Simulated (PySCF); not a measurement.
Species: C4H6NO (doublet state).
Cartesian coordinates in Å at the GFN2-xTB level; atoms count from 1:
```xyz
12
C4H6NO angstrom
C     -0.8760    1.0585    1.0630
C     -0.5270    0.1848    0.1751
C     -1.4597   -0.7008   -0.5999
C      0.9322    0.0108   -0.2523
N      1.8201    0.1799    0.7469
O      1.2389   -0.2450   -1.3913
H     -0.4155    1.7937    1.6821
H     -1.3228   -1.7385   -0.2971
H     -1.2200   -0.6253   -1.6585
H     -2.4923   -0.4117   -0.4308
H      2.8047    0.1043    0.5491
H      1.5186    0.3886    1.6819
```

The hyperfine couplings belong to this conformer and change with its torsions.

Identity: `C(/C(=O)N)(=[C]/[H])C` [radical].

Computed, not measured: UKS B3LYP, pcH-1 on C H N O, non-relativistic, mean-field spin-orbit, GIAO in PySCF 2.14.0. Geometry: GFN2-xTB, one conformer, isolated molecule. Couplings are sensitive to structure, and on GFN2-xTB geometries they can be far from those on DFT ones. The frame is twisted about the C2–C4 bond at this geometry (dihedral C3–C2–C4–O6 = 33°); couplings at other torsion angles weren't computed. The SCF solution wasn't tested for stability.

Task: The isotropic 13C couplings are +311.0, +89.1, +45.8, -18.3 MHz. Assign them to C1; C2; C3; C4.

Result: 
| site | a_iso (MHz) | ρ(0) (bohr⁻³) | position | distance from C1 (Å) | spin population | largest \|T\| (MHz) |
| --- | --- | --- | --- | --- | --- | --- |
| C1 | +311.0 | +0.2766 | largest spin population | 0.00 | +1.02 | 137.6 |
| C2 | -18.3 | -0.0163 | 1 bond from C1 | 1.29 | -0.16 | 19.1 |
| C3 | +45.8 | +0.0407 | 2 bonds from C1 | 2.49 | +0.05 | 10.0 |
| C4 | +89.1 | +0.0792 | 2 bonds from C1 | 2.47 | +0.06 | 13.6 |

ρ(0) is the spin density at the nucleus and T the dipolar tensor; entries for several nuclei are means. Largest spin populations (Mulliken): C1 (+1.02), C2 (-0.16) and C4 (+0.06). No atom but C1 exceeds +0.15. The positive populations add up to 1.17 and the negative ones to -0.17, together 2S = 1.

Means are taken over nuclei equivalent by connectivity, which assumes that they swap fast. H11 and H12 aren't averaged: N5 is flat or nearly so (angle sum 360°), and its turn about the short N5–C4 bond (1.35 Å) is taken as slow. The three 1H nuclei of mean -6.6 MHz run from -10.5 to -4.5 MHz in the frozen geometry.

The PySCF run behind this (12 atoms in its input) took 31 s of wall time on one thread (processor not recorded).
